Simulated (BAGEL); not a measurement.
# C4H9N (pyrrolidine) at 4 levels

Wanted: a comparison of 4 runs (B3LYP/6-31G*, B3LYP/def2-SVP, PBE0/def2-SVP, RI-MP2/def2-SVP) of C4H9N (pyrrolidine). 

The results are computed with BAGEL 1.2.2.

1 further run of the same task is left out (set aside as unsound or not needed).

## (1) The structure to begin with

The species is C4H9N (14 atoms), meant as a singlet with charge 0. As SMILES, `C1CCNC1`. The shape is that of a PBE0-D4/def2-TZVP optimisation. This is one conformer, not always the lowest.

Bond lengths: C1–C2 1.542 Å, C2–C3 1.539 Å, C3–N4 1.457 Å, C1–C5 1.540 Å, N4–C5 1.457 Å, C1–H6 1.092 Å, C1–H7 1.092 Å, C2–H8 1.093 Å, C2–H9 1.092 Å, C3–H10 1.096 Å, C3–H11 1.091 Å, N4–H12 1.014 Å, C5–H13 1.096 Å, C5–H14 1.091 Å. Some angles: C1–C2–C3 104.1°, C2–C1–C5 104.1°, C2–C3–N4 106.9°, C3–N4–C5 103.8°, C1–C5–N4 107.0°, C1–C2–H8 110.7°, C1–C2–H9 112.5°, C3–C2–H8 110.5°, C3–C2–H9 112.0°, C2–C1–H6 110.7°.

## (2) The energy at B3LYP/6-31G(d) (density fitting with cc-pvqz-jkfit, spherical functions) (run 1)

File input.json:

```json
{ "bagel" : [

{
  "title" : "molecule",
  "basis" : "6-31gs.json",
  "df_basis" : "cc-pvqz-jkfit",
  "angstrom" : true,
  "geometry" : [
    { "atom" : "C", "xyz" : [      -0.896720,       0.727540,       0.235160 ] },
    { "atom" : "C", "xyz" : [       0.029810,      -0.068610,       1.175890 ] },
    { "atom" : "C", "xyz" : [       1.076120,      -0.691140,       0.233730 ] },
    { "atom" : "N", "xyz" : [       0.474090,      -0.744320,      -1.092030 ] },
    { "atom" : "C", "xyz" : [      -0.310240,       0.481420,      -1.167640 ] },
    { "atom" : "H", "xyz" : [      -1.921630,       0.353890,       0.294310 ] },
    { "atom" : "H", "xyz" : [      -0.929530,       1.790570,       0.482560 ] },
    { "atom" : "H", "xyz" : [      -0.528270,      -0.849790,       1.697480 ] },
    { "atom" : "H", "xyz" : [       0.490260,       0.560170,       1.940710 ] },
    { "atom" : "H", "xyz" : [       1.962090,      -0.048770,       0.180180 ] },
    { "atom" : "H", "xyz" : [       1.411330,      -1.681070,       0.547920 ] },
    { "atom" : "H", "xyz" : [      -0.153090,      -1.540170,      -1.137100 ] },
    { "atom" : "H", "xyz" : [       0.363570,       1.300810,      -1.441270 ] },
    { "atom" : "H", "xyz" : [      -1.067800,       0.409480,      -1.949900 ] }
  ]
},

{
  "title" : "ks",
  "xc_func" : "b3lyp"
},

{
  "title" : "print",
  "file" : "orbitals.molden",
  "orbitals" : true
}

]}
```

The basis set 6-31G* is read from a file made from the Basis Set Exchange's data (not shown).

Launch:

```sh
$ BAGEL_NUM_THREADS=1 BAGEL input.json > input.out
```

The log of the run:

```text
* using 1 threads per process

  ===============================================================
  ===============================================================

  *** Geometry ***

  { "atom" : "C", "xyz" : [     -1.694555,      1.374851,      0.444388 ] },
  { "atom" : "C", "xyz" : [      0.056333,     -0.129654,      2.222110 ] },
  { "atom" : "C", "xyz" : [      2.033572,     -1.306065,      0.441686 ] },
[... 10 lines of this table left out ...]
  { "atom" : "H", "xyz" : [     -2.017850,      0.773805,     -3.684777 ] },

  Number of auxiliary basis functions:      989

  Since a DF basis is specified, we compute 2- and 3-index integrals:
    o Being stored without compression. Storage requirement is 0.061 GB

  Number of basis functions:       88
  Number of electrons      :       40

    * METHOD: MOLECULE                             1.11

  *** Kohn-Sham DFT ***

    * Removing 30882 points whose weight is below 1.00e-10
    * Grid points: 177802

  === Nuclear Repulsion ===
   190.7127669740

       - DIIS with orbital gradients will be used.

  === KS iteration (b3lyp / 6-31gs.json) ===
      0       -173.80925642          0.16989097           0.58
      1       -168.46382842          0.12620248           0.61
      2       -150.07146125          0.24945708           0.56
[... 22 lines of this table left out ...]
     25       -212.57762539          0.00000001           0.55
    * SCF iteration converged.

    * Permanent dipole moment:
           (    0.377537,     0.037033,    -0.342852) a.u.

    * METHOD: KS                                  16.12

    * METHOD: PRINT                                0.01

  ===============================================================
```

It took 18 s on 1 thread of Arm Neoverse V2, shared host; peak memory 0.71 GiB.

## (3) The energy at B3LYP/def2-SVP (density fitting with cc-pvqz-jkfit) (run 2)

File calc.json:

```json
{ "bagel": [

{
  "title": "molecule",
  "basis": "svp",
  "df_basis": "cc-pvqz-jkfit",
  "angstrom": true,
  "geometry": [
    { "atom": "C", "xyz": [      -0.896720,       0.727540,       0.235160 ] },
    { "atom": "C", "xyz": [       0.029810,      -0.068610,       1.175890 ] },
    { "atom": "C", "xyz": [       1.076120,      -0.691140,       0.233730 ] },
    { "atom": "N", "xyz": [       0.474090,      -0.744320,      -1.092030 ] },
    { "atom": "C", "xyz": [      -0.310240,       0.481420,      -1.167640 ] },
    { "atom": "H", "xyz": [      -1.921630,       0.353890,       0.294310 ] },
    { "atom": "H", "xyz": [      -0.929530,       1.790570,       0.482560 ] },
    { "atom": "H", "xyz": [      -0.528270,      -0.849790,       1.697480 ] },
    { "atom": "H", "xyz": [       0.490260,       0.560170,       1.940710 ] },
    { "atom": "H", "xyz": [       1.962090,      -0.048770,       0.180180 ] },
    { "atom": "H", "xyz": [       1.411330,      -1.681070,       0.547920 ] },
    { "atom": "H", "xyz": [      -0.153090,      -1.540170,      -1.137100 ] },
    { "atom": "H", "xyz": [       0.363570,       1.300810,      -1.441270 ] },
    { "atom": "H", "xyz": [      -1.067800,       0.409480,      -1.949900 ] }
  ]
},

{
  "title": "ks",
  "xc_func": "b3lyp"
},

{
  "title": "print",
  "file": "orbitals.molden",
  "orbitals": true
}

]}
```

Launch:

```sh
$ BAGEL_NUM_THREADS=1 BAGEL calc.json > calc.out
```

The log of the run:

```text
* using 1 threads per process

  ===============================================================
  ===============================================================

  *** Geometry ***

  { "atom" : "C", "xyz" : [     -1.694555,      1.374851,      0.444388 ] },
  { "atom" : "C", "xyz" : [      0.056333,     -0.129654,      2.222110 ] },
  { "atom" : "C", "xyz" : [      2.033572,     -1.306065,      0.441686 ] },
[... 10 lines of this table left out ...]
  { "atom" : "H", "xyz" : [     -2.017850,      0.773805,     -3.684777 ] },

  Number of auxiliary basis functions:      989

  Since a DF basis is specified, we compute 2- and 3-index integrals:
    o Being stored without compression. Storage requirement is 0.105 GB

  Number of basis functions:      115
  Number of electrons      :       40

    * METHOD: MOLECULE                             1.19

  *** Kohn-Sham DFT ***

    * Removing 30882 points whose weight is below 1.00e-10
    * Grid points: 177802

  === Nuclear Repulsion ===
   190.7127669740

       - DIIS with orbital gradients will be used.

  === KS iteration (b3lyp / svp) ===
      0       -172.91777868          0.13682211           0.77
      1       -169.25276664          0.12303383           0.78
      2       -160.83600078          0.17612328           0.82
[... 15 lines of this table left out ...]
     18       -212.42724587          0.00000001           0.74
    * SCF iteration converged.

    * Permanent dipole moment:
           (    0.350412,     0.050424,    -0.304964) a.u.

    * METHOD: KS                                  15.70

    * METHOD: PRINT                                0.03

  ===============================================================
```

It took 17 s on 1 thread of Arm Neoverse V2, shared host; peak memory 0.92 GiB.

## (4) A single-point energy at PBE0/def2-SVP (density fitting with cc-pvqz-jkfit) (run 3)

File dft.json:

```json
{ "bagel": [

{
  "title": "molecule",
  "basis": "svp",
  "df_basis": "cc-pvqz-jkfit",
  "angstrom": "true",
  "geometry": [
    { "atom": "C", "xyz": [      -0.896720,       0.727540,       0.235160 ] },
    { "atom": "C", "xyz": [       0.029810,      -0.068610,       1.175890 ] },
    { "atom": "C", "xyz": [       1.076120,      -0.691140,       0.233730 ] },
    { "atom": "N", "xyz": [       0.474090,      -0.744320,      -1.092030 ] },
    { "atom": "C", "xyz": [      -0.310240,       0.481420,      -1.167640 ] },
    { "atom": "H", "xyz": [      -1.921630,       0.353890,       0.294310 ] },
    { "atom": "H", "xyz": [      -0.929530,       1.790570,       0.482560 ] },
    { "atom": "H", "xyz": [      -0.528270,      -0.849790,       1.697480 ] },
    { "atom": "H", "xyz": [       0.490260,       0.560170,       1.940710 ] },
    { "atom": "H", "xyz": [       1.962090,      -0.048770,       0.180180 ] },
    { "atom": "H", "xyz": [       1.411330,      -1.681070,       0.547920 ] },
    { "atom": "H", "xyz": [      -0.153090,      -1.540170,      -1.137100 ] },
    { "atom": "H", "xyz": [       0.363570,       1.300810,      -1.441270 ] },
    { "atom": "H", "xyz": [      -1.067800,       0.409480,      -1.949900 ] }
  ]
},

{
  "title": "ks",
  "xc_func": "pbe0"
},

{
  "title": "print",
  "file": "orbitals.molden",
  "orbitals": "true"
}

]}
```

Launch:

```sh
$ BAGEL_NUM_THREADS=1 BAGEL dft.json > dft.out
```

The log of the run:

```text
* using 1 threads per process

  ===============================================================
  ===============================================================

  *** Geometry ***

  { "atom" : "C", "xyz" : [     -1.694555,      1.374851,      0.444388 ] },
  { "atom" : "C", "xyz" : [      0.056333,     -0.129654,      2.222110 ] },
  { "atom" : "C", "xyz" : [      2.033572,     -1.306065,      0.441686 ] },
[... 10 lines of this table left out ...]
  { "atom" : "H", "xyz" : [     -2.017850,      0.773805,     -3.684777 ] },

  Number of auxiliary basis functions:      989

  Since a DF basis is specified, we compute 2- and 3-index integrals:
    o Being stored without compression. Storage requirement is 0.105 GB

  Number of basis functions:      115
  Number of electrons      :       40

    * METHOD: MOLECULE                             1.19

  *** Kohn-Sham DFT ***

    * Removing 30882 points whose weight is below 1.00e-10
    * Grid points: 177802

  === Nuclear Repulsion ===
   190.7127669740

       - DIIS with orbital gradients will be used.

  === KS iteration (pbe0 / svp) ===
      0       -172.61036014          0.13647483           0.76
      1       -168.49036046          0.12347375           0.78
      2       -161.89222200          0.17086099           0.80
[... 16 lines of this table left out ...]
     19       -212.17523840          0.00000001           0.74
    * SCF iteration converged.

    * Permanent dipole moment:
           (    0.361030,     0.044012,    -0.320866) a.u.

    * METHOD: KS                                  16.42

    * METHOD: PRINT                                0.02

  ===============================================================
```

Run time: 18 s. Hardware: 1 thread of Arm Neoverse V2, shared host; peak memory 0.92 GiB.

## (5) The energy at RI-MP2/def2-SVP (density fitting with cc-pvqz-jkfit) (run 4)

File mp2.json:

```json
{ "bagel": [

{
  "title": "molecule",
  "basis": "svp",
  "df_basis": "cc-pvqz-jkfit",
  "angstrom": "true",
  "geometry": [
    { "atom": "C", "xyz": [      -0.896720,       0.727540,       0.235160 ] },
    { "atom": "C", "xyz": [       0.029810,      -0.068610,       1.175890 ] },
    { "atom": "C", "xyz": [       1.076120,      -0.691140,       0.233730 ] },
    { "atom": "N", "xyz": [       0.474090,      -0.744320,      -1.092030 ] },
    { "atom": "C", "xyz": [      -0.310240,       0.481420,      -1.167640 ] },
    { "atom": "H", "xyz": [      -1.921630,       0.353890,       0.294310 ] },
    { "atom": "H", "xyz": [      -0.929530,       1.790570,       0.482560 ] },
    { "atom": "H", "xyz": [      -0.528270,      -0.849790,       1.697480 ] },
    { "atom": "H", "xyz": [       0.490260,       0.560170,       1.940710 ] },
    { "atom": "H", "xyz": [       1.962090,      -0.048770,       0.180180 ] },
    { "atom": "H", "xyz": [       1.411330,      -1.681070,       0.547920 ] },
    { "atom": "H", "xyz": [      -0.153090,      -1.540170,      -1.137100 ] },
    { "atom": "H", "xyz": [       0.363570,       1.300810,      -1.441270 ] },
    { "atom": "H", "xyz": [      -1.067800,       0.409480,      -1.949900 ] }
  ]
},

{
  "title": "hf"
},

{
  "title": "mp2",
  "ncore": 5
}

]}
```

Launch:

```sh
$ BAGEL_NUM_THREADS=1 BAGEL mp2.json > mp2.out
```

The log of the run:

```text
* using 1 threads per process

  ===============================================================
  ===============================================================

  *** Geometry ***

  { "atom" : "C", "xyz" : [     -1.694555,      1.374851,      0.444388 ] },
  { "atom" : "C", "xyz" : [      0.056333,     -0.129654,      2.222110 ] },
  { "atom" : "C", "xyz" : [      2.033572,     -1.306065,      0.441686 ] },
[... 10 lines of this table left out ...]
  { "atom" : "H", "xyz" : [     -2.017850,      0.773805,     -3.684777 ] },

[... 23 lines left out ...]
    * SCF iteration converged.
[... 1 line left out ...]
    * Permanent dipole moment:
[... 2 lines left out ...]
    * METHOD: HF                                   3.32

  *** RHF ***

  === Nuclear Repulsion ===
   190.7127669740

      * DIIS with orbital gradients will be used.

  === RHF iteration (svp) ===
      0       -210.99202471          0.00000000           0.22
    * SCF iteration converged.

    * Permanent dipole moment:
           (    0.391887,     0.007755,    -0.381859) a.u.

  === DF-MP2 calculation ===

    * freezing 5 orbitals
    * 3-index integral transformation done
    * assembly done

      MP2 correlation energy:   -0.7328535529      0.21

      MP2 total energy:       -211.7248782641

    * METHOD: MP2                                  0.69

  ===============================================================
```

It took 5.7 s on 1 thread of Arm Neoverse V2, shared host; peak memory 0.29 GiB.

## (6) Overview of the runs

```csv
run,level,frozen core orbitals,energy (Eh),dipole moment (D),HOMO energy (eV),LUMO energy (eV),wall time
1,"B3LYP/6-31G* (density fitting with cc-pvqz-jkfit, spherical functions)",–,-212.577625,1.30,-5.97,2.03,18 s
2,B3LYP/def2-SVP (density fitting with cc-pvqz-jkfit),–,-212.427246,1.19,-6.11,1.20,17 s
3,PBE0/def2-SVP (density fitting with cc-pvqz-jkfit),–,-212.175238,1.23,-6.39,1.55,18 s
4,RI-MP2/def2-SVP (density fitting with cc-pvqz-jkfit),5,-211.724878,–,–,–,5.7 s
```

## (7) Summary of results

```
                                          quantity          value
                               run 4: total energy  -211.72488 Eh
run 4: correlation energy (5 core orbitals frozen)     -732.9 mEh
```

What this shows: Over runs 1, 2, 3 the dipole moment (its size) runs from 1.19 D (B3LYP/def2-SVP) to 1.30 D (B3LYP/6-31G*). Over runs 1, 2, 3 the HOMO–LUMO gap runs from 7.31 eV (B3LYP/def2-SVP) to 8.01 eV (B3LYP/6-31G*). Totals of different functionals can't be ranked against each other. All runs together took 59 s, the longest 18 s.
